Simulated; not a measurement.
System: rock-salt YN. Method: r²SCANh (PAW).

Run with plane-wave cutoff 600 eV, 10×10×10 k mesh, finite displacements, scalar-relativistic PAW data made under PBE.

Cell (relaxed at this level):

YN has the cubic space group Fm-3m (No. 225), the rock salt structure, Pearson symbol cF8. Conventional cell: a = 4.890 Å, b = 4.890 Å, c = 4.890 Å, α = 90.00°, β = 90.00°, γ = 90.00°. Y on 4a sees 6 N at 2.445 Å (octahedral). N on 4b is surrounded by 6 Y at 2.445 Å (octahedral). (Neighbours: up to the widest gap in distance over summed covalent radii, below 1.35, at either atom; cation-cation and far metal-metal contacts left out.)
(The calculation used a cell of 2 atoms; values per cell refer to that cell.)

### Question
Predict the zone-centre TO phonon frequency.

### Answer

* **zone-centre TO phonon frequency**: 204 cm⁻¹
